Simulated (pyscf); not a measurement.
Elementary routes open to HO–SiH: [singlet] + water (H₂O) in the gas phase (singlet surface):
A. O=SiH–OH + hydrogen (H₂) (H–O, H–O broken; O–Si, H–H formed)
B. HO–SiH₂–OH (H–O broken; O–Si, H–Si formed)
C. HO–Si:–OH [singlet] + hydrogen (H₂) (H–Si, H–O broken; O–Si, H–H formed)

Structures and frequencies: ωB97X-D3(BJ)/def2-SVP in PySCF.

**Question.** Rank the routes by free-energy barrier at 1200 K, lowest first, for ωB97M-D3(BJ)/def2-TZVP energies (ideal gas, 1 atm, RRHO with modes under 100 cm⁻¹ raised to 100, one conformer, R ln 2 for chiral ones without a mode under 150 cm⁻¹).

**Answer.** C (1.95 eV), B (2.28 eV), A (4.03 eV)

Route C is the fastest of these, ahead of the next by 0.33 eV. At 1200 K the products of C (ΔG = -1.39 eV) and B lie close in free energy, so thermodynamics hardly separates these two. At 298 K C is still the fastest, but the product of B is clearly the most stable, since the entropy lost in joining two molecules into one counts for less there. A: On the reactant side the descent ends in an adduct with a O–Si contact, 0.50 eV under the separated species and 3.18 eV under the saddle at ωB97X-D3(BJ)/def2-TZVP. B: On the reactant side the descent ends in an adduct with a O–Si contact, 0.50 eV under the separated species and 1.02 eV under the saddle at ωB97X-D3(BJ)/def2-TZVP. C: On the reactant side the descent ends in a bound adduct, 0.48 eV under the separated species and 0.72 eV under the saddle at ωB97X-D3(BJ)/def2-TZVP. Only these routes are compared; each barrier is that of the saddle found, and lower ones may exist. One closed-shell reference is unstable to symmetry breaking; treat the single-reference values with care.
